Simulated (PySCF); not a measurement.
# C5H7F: a tour of settings

Aim: see how C5H7F (`FC1=CCCC1`) answers to the choice of functional, basis, grid and SCF options.

Programs: PySCF 2.14.0, with density-fitted response routines of our own. Each step states its level of theory. These are calculated values for one molecule, in the gas phase or a continuum, unless marked as measured. Atoms are numbered from 0 throughout.

## Step 1: Starting geometry

13 atoms, charge 0, multiplicity 1; geometry from: GFN2-xTB.

Bonds of the start (Å): F0–C1 1.34, C1–C2 1.32, C2–C3 1.50, C3–C4 1.54, C4–C5 1.54, C5–C1 1.50, C2–H6 1.07, C3–H7 1.09, C3–H8 1.09, C4–H9 1.09, C4–H10 1.09, C5–H11 1.09, C5–H12 1.09.

## Step 2: Shielding tensors: mPW1PW91/6-311+G(2d,p)

Job settings and geometry (Å):

```
{"job": {"kind": "nmr", "xc": "mPW1PW91", "basis": "6-311+G(2d,p)", "pop": true, "scf": {"conv": 1e-06, "aux": "def2-universal-jkfit"}}, "charge": 0, "multiplicity": 1}
F     -1.425814     2.214587    -0.246209
C     -0.619159     1.145941    -0.124076
C      0.677037     1.174288     0.124675
C      1.229157    -0.219046     0.161364
C     -0.023585    -1.120043     0.161941
C     -1.185649    -0.227566    -0.303676
H      1.285842     2.048112     0.263441
H      1.851700    -0.399105    -0.719264
H      1.851598    -0.385812     1.041182
H      0.102277    -1.990418    -0.479000
H     -0.216594    -1.475231     1.174156
H     -1.437279    -0.393401    -1.354739
H     -2.093919    -0.371820     0.282476
```

Level: GIAO mPW1PW91/6-311+G(2d,p) NMR shielding, non-relativistic, gas phase.

The run is started by

```bash
OMP_NUM_THREADS=1 python probes_run.py task.json out
```

The driver reads the jobs from task.json and runs them one after another.

Output:

```text
final grid: 105248 points
cycle   1  E = -294.5337157176  dE =  8.295e-01  |g| = 5.133e-01  |ddm| = 3.455e+00
cycle   2  E = -294.5058028913  dE =  2.791e-02  |g| = 6.578e-01  |ddm| = 2.370e+00
cycle   3  E = -294.5851142955  dE = -7.931e-02  |g| = 7.483e-02  |ddm| = 1.351e+00
cycle   4  E = -294.5860820032  dE = -9.677e-04  |g| = 4.172e-02  |ddm| = 1.362e-01
cycle   5  E = -294.5865019427  dE = -4.199e-04  |g| = 7.389e-03  |ddm| = 5.449e-02
cycle   6  E = -294.5865091379  dE = -7.195e-06  |g| = 4.213e-03  |ddm| = 1.082e-02
cycle   7  E = -294.5865127787  dE = -3.641e-06  |g| = 4.393e-04  |ddm| = 5.289e-03
cycle   8  E = -294.5865128136  dE = -3.485e-08  |g| = 1.973e-04  |ddm| = 8.313e-04
converged SCF energy = -294.5865128136

GIAO shielding tensors (ppm)
atom      isotropic    diamagn.    paramagn.     s11        s22        s33       span
  0 F      299.303     485.135    -185.832    184.905    300.356    412.649    227.744
  1 C       16.998     250.660    -233.662    -74.775     48.465     77.302    152.077
  2 C       81.268     254.583    -173.316     -7.208    101.111    149.899    157.107
  3 C      157.578     239.464     -81.886    138.574    159.211    174.950     36.376
  4 C      165.417     237.810     -72.393    143.162    175.140    177.949     34.787
  5 C      154.923     239.831     -84.908    130.709    160.200    173.861     43.152
  6 H       26.964      29.504      -2.540     25.466     26.203     29.224      3.758
  7 H       29.424      29.698      -0.274     25.349     27.652     35.271      9.922
  8 H       29.578      29.915      -0.338     25.564     27.573     35.596     10.032
  9 H       30.002      29.847       0.155     26.040     28.017     35.950      9.909
 10 H       29.992      29.583       0.410     24.823     28.851     36.303     11.479
 11 H       29.236      28.749       0.488     25.487     27.697     34.526      9.039
 12 H       29.540      29.184       0.356     25.775     27.885     34.959      9.184
```

It took 19 s on 1 thread of Intel Xeon Platinum 8488C, shared host; peak memory 0.77 GiB.

The references, computed at this level on geometries of the same kind, shield at (ppm): ¹H TMS 32.03, ¹³C TMS 188.2, ¹⁹F CFCl3 169.9. Their shielding less the atom's gives the shift. The references are single molecules in the gas phase, so shifts against H2O, NH3, PH3, H3PO4 or CFCl3 are not on the usual liquid scales and can be off by tens of ppm. Atoms listed in one row are averaged.

```csv
atoms,environment,σ (ppm),δ (ppm)
C1,fully substituted alkene carbon bonded to F,17.0,171.2
C2,alkene CH,81.3,106.9
C5,allylic sp3 CH2,154.9,33.3
C3,allylic sp3 CH2,157.6,30.6
C4,sp3 CH2 in a ring,165.4,22.8
H6,hydrogen on an alkene CH,26.96,5.06
"H11, H12",hydrogen on an allylic sp3 CH2,29.39,2.64
"H7, H8",hydrogen on an allylic sp3 CH2,29.50,2.53
"H9, H10",hydrogen on an sp3 CH2 in a ring,30.00,2.03
F0,vinylic fluorine,299.3,-129.4
```

The run also stored atomic charges by several schemes (e):

```csv
atoms,IAO,Hirshfeld,ESP fit
F0,-0.28,-0.10,-0.22
C1,0.29,0.08,0.27
C2,-0.23,-0.08,-0.34
C3,-0.26,-0.07,0.02
C4,-0.26,-0.06,-0.19
C5,-0.29,-0.08,-0.07
```

Mulliken charges and Mayer bond orders break down with diffuse functions, so they are left out here.

With diffuse functions Mulliken charges and Mayer bond orders lose their meaning; the other schemes are steadier.

Ring of atoms C1, C2, C3, C4, C5: NICS(0) -4.8, NICS(1) -2.0, NICS(1)zz -1.3 ppm (means of both faces). The ring holds saturated atoms, so no π current runs round it: these values come from its σ bonds, any local π bonds and neighbouring rings, and say nothing of aromaticity.

## Step 3: TDDFT and polarisability: mPW1PW91/def2-SVPD

Settings changed since step 2:

```diff
@@ -1,2 +1,2 @@
-{"job": {"kind": "nmr", "xc": "mPW1PW91", "basis": "6-311+G(2d,p)", "pop": true, "scf": {"conv": 1e-06, "aux": "def2-universal-jkfit"}}, "charge": 0, "multiplicity": 1}
+{"job": {"kind": "uv", "xc": "mPW1PW91", "basis": "def2-SVPD", "nstates": 1, "ntriplets": 5, "tda": false}, "charge": 0, "multiplicity": 1}
 F     -1.425814     2.214587    -0.246209
```

With the program's defaults for keys left out, this is: TDDFT mPW1PW91/def2-SVPD, vertical, gas phase, core orbitals frozen in the response.

Output:

```text
coarse grid: 10856 points
cycle   1  E = -294.2084619059  dE =  7.752e-01  |g| = 4.665e-01  |ddm| = 5.254e+00
cycle   2  E = -294.1845915497  dE =  2.387e-02  |g| = 5.884e-01  |ddm| = 1.432e+00
cycle   3  E = -294.2542499314  dE = -6.966e-02  |g| = 7.442e-02  |ddm| = 7.843e-01
cycle   4  E = -294.2553751399  dE = -1.125e-03  |g| = 3.722e-02  |ddm| = 1.886e-01
cycle   5  E = -294.2557106853  dE = -3.355e-04  |g| = 6.708e-03  |ddm| = 6.873e-02
cycle   6  E = -294.2557169976  dE = -6.312e-06  |g| = 3.792e-03  |ddm| = 1.368e-02
cycle   7  E = -294.2557200683  dE = -3.071e-06  |g| = 3.971e-04  |ddm| = 6.345e-03
final grid: 105248 points
cycle   8  E = -294.2997053833  dE = -3.174e-05  |g| = 5.890e-03  |ddm| = 1.541e-01
cycle   9  E = -294.2996987166  dE =  6.667e-06  |g| = 8.286e-03  |ddm| = 2.394e-02
cycle  10  E = -294.2997135114  dE = -1.479e-05  |g| = 7.488e-04  |ddm| = 1.220e-02
cycle  11  E = -294.2997136105  dE = -9.916e-08  |g| = 1.931e-04  |ddm| = 1.013e-03
cycle  12  E = -294.2997136172  dE = -6.644e-09  |g| = 6.800e-05  |ddm| = 4.900e-04
cycle  13  E = -294.2997136181  dE = -9.768e-10  |g| = 2.952e-05  |ddm| = 1.505e-04
converged SCF energy = -294.2997136181

Static polarisability (au): isotropic 56.236, principal 45.002 57.599 66.107

Singlet excitations
state   eV       nm        f      main configurations
  1   6.4987    190.8   0.00122   H->L+1 0.96

Triplet excitations (Tamm-Dancoff, eV): 4.4012 6.3807 6.7977 7.2969 7.6110
```

Wall time 15 s (1 thread of Intel Xeon Platinum 8488C, shared host); peak memory 0.76 GiB.

The orbitals next to the gap, with their largest atomic shares:

```csv
orbital,eV,atoms
HOMO−3,-10.04,"C3 30 %, C4 29 %, C5 13 %"
HOMO−2,-9.93,"C4 27 %, H10 16 %, C5 13 %"
HOMO−1,-9.70,"F0 20 %, C4 19 %, C5 16 %"
HOMO,-6.93,"C2 32 %, C1 27 %, F0 10 %"
LUMO,0.70,"C1 31 %, C2 31 %, H6 7 %"
LUMO+1,0.75,"C4 15 %, C3 12 %, C5 12 %"
LUMO+2,1.24,"C1 20 %, F0 18 %, C3 8 %"
```

Further results of this job:

```csv
property,computed
dipole moment (D),1.83
polarisability (Å³),8.33
HOMO–LUMO gap (eV),7.62
−ε(HOMO) (eV),6.93
```

## Step 4: NMR shieldings: LDA/6-31G

Settings changed since step 3:

```diff
@@ -1,2 +1,2 @@
-{"job": {"kind": "uv", "xc": "mPW1PW91", "basis": "def2-SVPD", "nstates": 1, "ntriplets": 5, "tda": false}, "charge": 0, "multiplicity": 1}
+{"job": {"kind": "nmr", "xc": "LDA", "basis": "6-31G", "pop": false}, "charge": 0, "multiplicity": 1}
 F     -1.425814     2.214587    -0.246209
```

With the program's defaults for keys left out, this is: GIAO LDA/6-31G NMR shielding, non-relativistic, gas phase.

Output:

```text
coarse grid: 10856 points
cycle   1  E = -291.9747955339  dE =  7.109e-01  |g| = 6.352e-01  |ddm| = 3.415e+00
cycle   2  E = -291.8106119846  dE =  1.642e-01  |g| = 1.031e+00  |ddm| = 1.839e+00
cycle   3  E = -292.0610081318  dE = -2.504e-01  |g| = 2.120e-01  |ddm| = 1.191e+00
cycle   4  E = -292.0736101857  dE = -1.260e-02  |g| = 4.717e-02  |ddm| = 2.943e-01
cycle   5  E = -292.0740420368  dE = -4.319e-04  |g| = 2.244e-02  |ddm| = 6.358e-02
cycle   6  E = -292.0741528727  dE = -1.108e-04  |g| = 4.399e-03  |ddm| = 3.137e-02
cycle   7  E = -292.0741567549  dE = -3.882e-06  |g| = 1.460e-03  |ddm| = 6.585e-03
final grid: 105248 points
cycle   8  E = -292.0414934999  dE = -5.788e-06  |g| = 7.130e-03  |ddm| = 2.301e-02
cycle   9  E = -292.0414660834  dE =  2.742e-05  |g| = 1.363e-02  |ddm| = 2.146e-02
cycle  10  E = -292.0415039800  dE = -3.790e-05  |g| = 1.573e-03  |ddm| = 1.564e-02
cycle  11  E = -292.0415045359  dE = -5.559e-07  |g| = 3.277e-04  |ddm| = 1.948e-03
cycle  12  E = -292.0415045558  dE = -1.992e-08  |g| = 1.757e-04  |ddm| = 4.865e-04
cycle  13  E = -292.0415045645  dE = -8.722e-09  |g| = 1.354e-05  |ddm| = 2.170e-04
cycle  14  E = -292.0415045646  dE = -5.139e-11  |g| = 4.402e-06  |ddm| = 2.354e-05
converged SCF energy = -292.0415045646

GIAO shielding tensors (ppm)
atom      isotropic    diamagn.    paramagn.     s11        s22        s33       span
  0 F      285.657     466.668    -181.011    163.007    263.529    430.436    267.429
  1 C       37.493     249.954    -212.461    -36.408     58.356     90.531    126.939
  2 C       95.850     255.548    -159.697     18.598    111.566    157.386    138.788
  3 C      167.886     246.885     -78.998    146.832    170.685    186.142     39.310
  4 C      175.817     245.254     -69.437    151.195    186.820    189.435     38.240
  5 C      165.211     249.097     -83.885    138.645    171.178    185.812     47.167
  6 H       27.641      29.070      -1.429     25.873     26.475     30.576      4.703
  7 H       29.757      29.431       0.325     25.408     27.782     36.080     10.672
  8 H       30.012      29.427       0.585     25.557     28.054     36.424     10.868
  9 H       30.598      29.790       0.808     26.059     28.891     36.843     10.784
 10 H       30.328      30.064       0.264     24.944     29.059     36.981     12.037
 11 H       29.609      29.575       0.034     25.639     27.790     35.398      9.759
 12 H       30.057      29.623       0.434     25.983     28.231     35.957      9.974
```

It took 6 s on 1 thread of Intel Xeon Platinum 8488C, shared host; peak memory 0.5 GiB.

This run: δ C1 160.9, C2 102.5, C5 33.1, C3 30.5, H6 4.87, H11 2.68 ppm (means over like atoms).

(Continued in part 2 of 2.)
